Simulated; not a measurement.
We consider chalcopyrite AgGaSe₂, described by revPBE (PAW).

Numerical settings: plane-wave cutoff 520 eV, 8×8×8 k mesh, Fermi–Dirac smearing 0.01 eV, no spin polarisation, scalar-relativistic PAW data made under PBE.

On both sides of the equilibrium volume: at 26.007 Å³/atom the pressure is 0.96 GPa and the direct gap at Γ 0.304 eV; at 27.069 Å³/atom they are -0.83 GPa and 0.225 eV. The fitted bulk modulus is 44.6 GPa.

### Question
Work out the volume deformation potential of this gap and its pressure coefficient, in two ways.

### Answer
a_V = dE_g/d ln V = (0.225 − 0.304)/ln(27.069/26.007) = -1.97 eV. Since dP = −B d ln V, dE_g/dP = −a_V/B = 44 meV/GPa. Straight from the pressures: (0.304 − 0.225)/(0.96 − (-0.83)) = 44 meV/GPa. At this level and over this range the gap at Γ widens under pressure.

Spin–orbit coupling is not included.

Note: the bulk modulus comes from volumes at which shape and atoms were relaxed.
